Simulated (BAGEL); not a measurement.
# FCI/STO-3G (density fitting with cc-pvqz-jkfit) run of OF (SMILES [O]F)

Aim: the vertical electron affinity of OF at FCI/STO-3G (density fitting with cc-pvqz-jkfit), from 2 runs. 

The results are computed with BAGEL 1.2.2.

8 further runs of the same task are left out: 8 set aside as unsound or not needed.

### Step 1. The structure to begin with

The species is OF (2 atoms), meant as a doublet with charge 0. As SMILES, `[O]F`. Geometry: relaxed at PBE0-D4/def2-TZVP.

Bond lengths: O1–F2 1.330 Å.

### Step 2. A single-point energy at FCI/STO-3G (density fitting with cc-pvqz-jkfit)

Contents of input.json:

```json
{ "bagel" : [

{
  "title" : "molecule",
  "basis" : "sto-3g",
  "df_basis" : "cc-pvqz-jkfit",
  "angstrom" : true,
  "geometry" : [
    { "atom" : "O", "xyz" : [    0.000000,    0.000000,   -0.015950 ] },
    { "atom" : "F", "xyz" : [    0.000000,    0.000000,    1.314400 ] }
  ]
},
{
  "title" : "hf",
  "charge" : 1
},
{
  "title" : "fci",
  "nstate" : 1,
  "ncore" : 2,
  "nspin" : 1
}

]}
```

The run is started by

```
$ BAGEL_NUM_THREADS=1 BAGEL input.json > input.out
```

The log of the run:

```text
* using 1 threads per process

  ===============================================================
  ===============================================================

  *** Geometry ***

  { "atom" : "O", "xyz" : [      0.000000,      0.000000,     -0.030141 ] },
  { "atom" : "F", "xyz" : [      0.000000,      0.000000,      2.483856 ] },

  Number of auxiliary basis functions:      212

  Since a DF basis is specified, we compute 2- and 3-index integrals:
    o Being stored without compression. Storage requirement is 0.000 GB

  Number of basis functions:       10
  Number of electrons      :       17

    * METHOD: MOLECULE                             0.02

  *** RHF ***

  === Nuclear Repulsion ===
    28.6396505944

      * DIIS with orbital gradients will be used.

  === RHF iteration (sto-3g) ===
      0       -171.29615818          0.03023938           0.00
      1       -171.31091564          0.02189561           0.00
      2       -171.32057648          0.00731164           0.00
      3       -171.32327920          0.00437845           0.00
      4       -171.32596179          0.00132099           0.00
      5       -171.32621258          0.00024099           0.00
      6       -171.32621397          0.00002066           0.00
      7       -171.32621402          0.00000313           0.00
      8       -171.32621402          0.00000053           0.00
      9       -171.32621402          0.00000000           0.00
    * SCF iteration converged.

    * Permanent dipole moment:
           (   -0.000000,    -0.000000,     0.368000) a.u.

    * METHOD: HF                                   0.03

  ---------------------------
        FCI calculation
  ---------------------------

  Performs exactly the same way as Knowles & Handy 1984 CPL

  o alpha-beta strings
      length:            36
  o size of the space
      determinant space:  224
      spin-adapted space: 168

  o single displacement lists (alpha)
      length:           112
  o single displacement lists (beta)
      length:           504

     guess   0:   closed 111111..             open ......1.

  === FCI iteration ===

      0  0      -171.76155939     2.81e-02      0.00
      1  0      -171.85022271     1.17e-02      0.00
      2  0      -171.86527616     3.52e-03      0.00
      3  0      -171.86662662     1.04e-03      0.00
      4  0      -171.86682660     5.95e-04      0.00
      5  0      -171.86689645     3.07e-04      0.00
      6  0      -171.86691103     1.34e-04      0.00
      7  0      -171.86691350     3.57e-05      0.00
      8  0      -171.86691364     8.28e-06      0.00
      9  0      -171.86691364     1.84e-06      0.00
     10  0      -171.86691365     3.21e-07      0.00
     11  0      -171.86691365     9.02e-08      0.00
     12  0      -171.86691365     2.03e-08      0.00
     13  0      -171.86691365     6.11e-09      0.00
     14  0      -171.86691365     1.47e-09      0.00
     15  0      -171.86691365     3.77e-10      0.00
     16  0 *    -171.86691365     8.13e-11      0.00

     * ci vector, state   0, <S^2> = 0.7500
       222222a.     0.9637552092
       222.22a2     0.1306406905
       222a22ab     0.1260701701
       222b22aa    -0.0962485538
       222ba22a     0.0893286342
       222aa22b    -0.0719352848
       222.a222     0.0585171190

    * METHOD: FCI                                  0.00

  ===============================================================
```

Wall time 0.18 s (1 thread of Arm Neoverse V1, shared host).

### Step 3. The singlet anion at the same level

Contents of job.json:

```json
{ "bagel" : [

{
  "title" : "molecule",
  "basis" : "sto-3g",
  "df_basis" : "cc-pvqz-jkfit",
  "angstrom" : "true",
  "geometry" : [
    { "atom" : "O", "xyz" : [    0.000000,    0.000000,   -0.015950 ] },
    { "atom" : "F", "xyz" : [    0.000000,    0.000000,    1.314400 ] }
  ]
},
{
  "title" : "hf",
  "charge" : -1
},
{
  "title" : "fci",
  "nstate" : 1,
  "charge" : -1,
  "ncore" : 2
}

]}
```

The run is started by

```
$ BAGEL_NUM_THREADS=1 BAGEL job.json > job.out
```

The log of the run:

```text
* using 1 threads per process

  ===============================================================
  ===============================================================

  *** Geometry ***

  { "atom" : "O", "xyz" : [      0.000000,      0.000000,     -0.030141 ] },
  { "atom" : "F", "xyz" : [      0.000000,      0.000000,      2.483856 ] },

  Number of auxiliary basis functions:      212

  Since a DF basis is specified, we compute 2- and 3-index integrals:
    o Being stored without compression. Storage requirement is 0.000 GB

  Number of basis functions:       10
  Number of electrons      :       17

    * METHOD: MOLECULE                             0.03

  *** RHF ***

  === Nuclear Repulsion ===
    28.6396505944

      * DIIS with orbital gradients will be used.

  === RHF iteration (sto-3g) ===
      0       -171.53103710          0.02589601           0.00
      1       -171.54667018          0.00121343           0.00
      2       -171.54671914          0.00021487           0.00
      3       -171.54672076          0.00000939           0.00
      4       -171.54672076          0.00000049           0.00
      5       -171.54672076          0.00000002           0.00
      6       -171.54672076          0.00000000           0.00
    * SCF iteration converged.

    * Permanent dipole moment:
           (   -0.000000,    -0.000000,    -0.588126) a.u.

    * METHOD: HF                                   0.03

  ---------------------------
        FCI calculation
  ---------------------------

  Performs exactly the same way as Knowles & Handy 1984 CPL

  o alpha-beta strings
      length:            16
  o size of the space
      determinant space:  64
      spin-adapted space: 36

  o single displacement lists (alpha)
      length:           112
  o single displacement lists (beta)
      length:           112

     guess   0:   closed 1111111.             open ........

  === FCI iteration ===

      0  0      -171.54672076     3.27e-02      0.00
      1  0      -171.58292943     6.23e-03      0.00
      2  0      -171.58445753     1.23e-03      0.00
      3  0      -171.58449893     2.06e-04      0.00
      4  0      -171.58450039     3.32e-05      0.00
      5  0      -171.58450043     2.60e-06      0.00
      6  0      -171.58450043     4.69e-07      0.00
      7  0      -171.58450043     6.32e-08      0.00
      8  0      -171.58450043     9.40e-09      0.00
      9  0      -171.58450043     1.91e-09      0.00
     10  0 *    -171.58450043     5.70e-11      0.00

     * ci vector, state   0, <S^2> = 0.0000
       2222222.     0.9882801446
       2222.222    -0.1300098311

    * METHOD: FCI                                  0.00

  ===============================================================
```

Run time: 0.18 s. Hardware: 1 thread of Arm Neoverse V1, shared host.

### Step 4. Summary of results

At FCI/STO-3G (density fitting with cc-pvqz-jkfit), 2 core orbitals frozen:

| quantity | value |
| --- | --- |
| doublet OF: total energy | -171.86691 Eh |
| singlet anion: total energy | -171.58450 Eh |
| vertical electron affinity (to the singlet anion) | -7.685 eV |

What this shows: The anion lies 7.68 eV (177 kcal/mol) above the neutral: the electron isn't bound at this level, and such a value depends on the basis. Without diffuse functions anions come out too high. In a minimal basis such a difference can be off by several eV, whatever the method.
